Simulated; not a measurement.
One change: `CC1=C(F)CC1` becomes `CC1=C(O)CC1`.

PBE0-D4/def2-TZVP geometries, multiplicity 1. Each molecule was computed in one conformer, which needn't be the lowest.

| property | `CC1=C(F)CC1` |
| --- | --- |
| LUMO energy (ωB97M-V/def2-TZVPP) / eV | 2.76 |
| LUMO energy (B3LYP/def2-TZVPP) / eV | 0.74 |
| HOMO–LUMO gap (B3LYP/def2-TZVPP) / eV | 7.24 |
| HOMO energy (PBE/def2-TZVPP) / eV | -5.53 |
| size of the dipole moment (PBE/def2-TZVPP) / D | 1.40 |
| HOMO energy (B3LYP/def2-TZVPP) / eV | -6.50 |

(1) Give the same properties after the change, and the shifts. (Estimate.)

## Answers

(1) The calculation gave: 
| property | `CC1=C(O)CC1` | shift |
| --- | --- | --- |
| LUMO energy (ωB97M-V/def2-TZVPP) / eV | 2.39 | -0.37 |
| LUMO energy (B3LYP/def2-TZVPP) / eV | 0.60 | -0.14 |
| HOMO–LUMO gap (B3LYP/def2-TZVPP) / eV | 6.36 | -0.88 |
| HOMO energy (PBE/def2-TZVPP) / eV | -4.82 | 0.71 |
| size of the dipole moment (PBE/def2-TZVPP) / D | 1.35 | -0.05 |
| HOMO energy (B3LYP/def2-TZVPP) / eV | -5.76 | 0.74 |

Dipoles are sizes alone; their direction can turn.

B3LYP here is the variant with VWN-RPA as its local correlation; programs differ in this.

Positive LUMOs are unbound, so they and the gaps depend on the basis.

Wall-clock times of runs on species here (13 to 14 atoms): PBE0-D4/def2-TZVPP single point (2 runs), 2.9 to 3.1 s each; PBE0-D4/def2-TZVP vibrational analysis, 2 min. They ran on 4 threads of Arm Neoverse V1 or Arm Neoverse V2 (where recorded). Some hosts were shared, so the times are rough. The program was a development build.
